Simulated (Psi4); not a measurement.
# CCSD/def2-TZVP run of C2H3Al (SMILES C#[C][AlH2])

Aim: the vertical singlet–triplet gap of C2H3Al at CCSD/def2-TZVP, from 2 runs. 

Program for the calculation: Psi4 1.11.

9 further runs of the same task are left out: 7 that didn't finish, 2 set aside as unsound or not needed. Runs told in other sessions of the task aren't counted.

## (1) Starting point

The species is C2H3Al (6 atoms), meant as a singlet with charge 0. SMILES: `C#[C][AlH2]`. The coordinates come from a PBE0-D4/def2-TZVP relaxation.

Bond lengths: C1–C2 1.211 Å, C2–Al3 1.906 Å, C1–H4 1.067 Å, Al3–H5 1.580 Å, Al3–H6 1.580 Å. Angles: C1–C2–Al3 179.9°, C2–C1–H4 180.0°, C2–Al3–H5 118.8°, C2–Al3–H6 118.8°, H5–Al3–H6 122.4°.

## (2) The energy at CCSD/def2-TZVP

Input file c2h3al.xyz:

```xyz
6
C2H3Al
C     -0.792800    -1.637600    -0.298100
C     -0.266100    -0.564200    -0.106200
Al     0.564800     1.124200     0.195000
H     -1.257000    -2.583100    -0.467400
H      1.356700     1.804700    -0.990500
H      0.436600     1.792000     1.621000
```

Input file calc.py:

```python
import psi4

psi4.set_memory(2200000000)
psi4.set_num_threads(1)
psi4.set_output_file('psi4.out', False)

with open('c2h3al.xyz') as f:
    atoms = ''.join(f.readlines()[2:])
m = psi4.geometry('0 1\n' + atoms + 'symmetry c1\nno_reorient\nno_com')

psi4.set_options(dict(puream=True, e_convergence=1e-09, d_convergence=1e-08, scf_type='pk', num_frozen_docc=7))

e, wfn = psi4.energy('ccsd/def2-TZVP', molecule=m, return_wfn=True)
print(f'ccsd/def2-TZVP energy: {e:.10f} Eh')
```

Started as:

```sh
python calc.py
```

psi4.out:

```text
[...]
  Running in c1 symmetry.
[...]
  Nuclear repulsion =   69.410462182866823
[...]
  Multiplicity = 1
[...]
  Nalpha       = 14
  Nbeta        = 14
[...]
    Number of basis functions: 117
[...]
   @RHF iter   1:  -319.30477212809546   -1.17612e+00   3.07683e-03 ADIIS/DIIS
[...]
   @RHF iter  11:  -319.37269402501556   -3.07523e-11   4.49854e-09 DIIS
[...]
    Orbital Energies [Eh]
    ---------------------
    Doubly Occupied:
       1A    -58.481840     2A    -11.240108     3A    -11.209841
       4A     -4.897892     5A     -3.213521     6A     -3.211245
       7A     -3.210631     8A     -1.016747     9A     -0.737871
      10A     -0.613685    11A     -0.489939    12A     -0.444668
      13A     -0.403548    14A     -0.395331
[...]
  @RHF Final Energy:  -319.37269402501556
   => Energetics <=
    Nuclear Repulsion Energy =             69.4104621828668229
    One-Electron Energy =                -578.4325781998521734
    Two-Electron Energy =                 189.6494219919698310
    Total Energy =                       -319.3726940250155621
[...]
 Multipole Moments:
 ------------------------------------------------------------------------------------
     Multipole            Electronic (a.u.)      Nuclear  (a.u.)        Total (a.u.)
 ------------------------------------------------------------------------------------
 L = 1.  Multiply by 2.5417464519 to convert [e a0] to [Debye]
 Dipole X            :         -2.9836144            2.8823993           -0.1012152
 Dipole Y            :         -4.7749188            4.5682239           -0.2066948
 Dipole Z            :         -0.5517755            0.5145724           -0.0372031
 Magnitude           :                                                    0.2331337
[...]
      * MP2 total energy                      = -319.742937276276848
[...]
      * CCSD total energy                     = -319.768032248237830
```

The script printed:

```text
ccsd/def2-TZVP energy: -319.7680322482 Eh
```

It took 84 s on 1 thread of AMD EPYC 7R43 (Zen 3), shared host; peak memory 1.9 GiB.

## (3) The triplet, same level

c2h3al.xyz is that of step 2.

Input file c2h3al.py:

```python
import psi4

psi4.set_memory(2200000000)
psi4.set_num_threads(1)
psi4.set_output_file('output.dat', False)

with open('c2h3al.xyz') as f:
    atoms = ''.join(f.readlines()[2:])
molecule = psi4.geometry('0 3\n' + atoms + 'symmetry c1\nno_reorient\nno_com')

psi4.set_options({
    'basis': 'def2-TZVP',
    'reference': 'uhf',
    'puream': True,
    'e_convergence': 1e-09,
    'd_convergence': 1e-08,
    'scf_type': 'pk',
    'num_frozen_docc': 7,
    'maxiter': 100,
})

e_tot, wfn = psi4.energy("ccsd", return_wfn=True)
print('E =', round(e_tot, 9))
```

Started as:

```sh
python c2h3al.py
```

output.dat:

```text
[...]
  Running in c1 symmetry.
[...]
  Nuclear repulsion =   69.410462182866823
[...]
  Multiplicity = 3
[...]
  Nalpha       = 15
  Nbeta        = 13
[...]
    Number of basis functions: 117
[...]
   @UHF iter   1:  -318.97101772862192   -8.42367e-01   4.29413e-03 DIIS/ADIIS
[...]
   @UHF iter  22:  -319.21751912574985   -8.41283e-12   3.33996e-09 DIIS
[...]
   @S^2 Observed:                2.036223279E+00
[...]
    Orbital Energies [Eh]
    ---------------------
    Alpha Occupied:
       1A    -58.439884     2A    -11.313610     3A    -11.306006
       4A     -4.858124     5A     -3.177298     6A     -3.171746
       7A     -3.171082     8A     -1.145973     9A     -0.811407
      10A     -0.657885    11A     -0.541025    12A     -0.533028
      13A     -0.481425    14A     -0.408028    15A     -0.207113
    Alpha Virtual:
      16A      0.081584    17A      0.094264    18A      0.111644
      19A      0.134877    20A      0.154058    21A      0.173676
      22A      0.211404    23A      0.248873    24A      0.265373
      25A      0.281589    26A      0.309096    27A      0.328196
[...]
  @UHF Final Energy:  -319.21751912574985
   => Energetics <=
    Nuclear Repulsion Energy =             69.4104621828668229
    One-Electron Energy =                -577.8524684901968840
    Two-Electron Energy =                 189.2244871815802298
    Total Energy =                       -319.2175191257498454
  UHF NO Occupations:
  HONO-2 :   13  A 1.9882549
  HONO-1 :   14  A 1.0000000
  HONO-0 :   15  A 1.0000000
  LUNO+0 :   16  A 0.0117451
  LUNO+1 :   17  A 0.0032492
[...]
 Multipole Moments:
 ------------------------------------------------------------------------------------
     Multipole            Electronic (a.u.)      Nuclear  (a.u.)        Total (a.u.)
 ------------------------------------------------------------------------------------
 L = 1.  Multiply by 2.5417464519 to convert [e a0] to [Debye]
 Dipole X            :         -3.6214341            2.8823993           -0.7390349
 Dipole Y            :         -6.0720207            4.5682239           -1.5037967
 Dipole Z            :         -0.7831258            0.5145724           -0.2685534
 Magnitude           :                                                    1.6969673
[...]
      * MP2 total energy                      = -319.538140562175897
[...]
      * CCSD total energy                     = -319.582265997027775
```

Standard output:

```text
E = -319.582265997
```

Run time: 4.9 min. Hardware: 1 thread of AMD EPYC 7R43 (Zen 3), shared host; peak memory 1.9 GiB.

## (4) Summary of results

At CCSD/def2-TZVP, 7 core orbitals frozen:

```
                                                           quantity          value
                                              singlet: total energy  -319.76803 Eh
                       singlet: HOMO energy (Hartree–Fock orbitals)      -10.76 eV
                       singlet: LUMO energy (Hartree–Fock orbitals)        0.92 eV
                     singlet: HOMO–LUMO gap (Hartree–Fock orbitals)       11.68 eV
               singlet: correlation energy (7 core orbitals frozen)     -395.3 mEh
                                             singlet: T1 diagnostic          0.013
                                              triplet: total energy  -319.58227 Eh
triplet: HOMO energy (Hartree–Fock orbitals) (highest over α and β)       -5.64 eV
 triplet: LUMO energy (Hartree–Fock orbitals) (lowest over α and β)       -1.48 eV
               triplet: correlation energy (7 core orbitals frozen)     -364.7 mEh
                         triplet: ⟨S²⟩ of the reference determinant          2.036
                                             triplet: T1 diagnostic          0.055
                   vertical energy of the triplet above the singlet       5.055 eV
```

At this shape the triplet lies 5.05 eV (488 kJ/mol) above the singlet. The T1 diagnostic (triplet) of 0.055 is above the customary mark for such species, so a single reference may not serve.
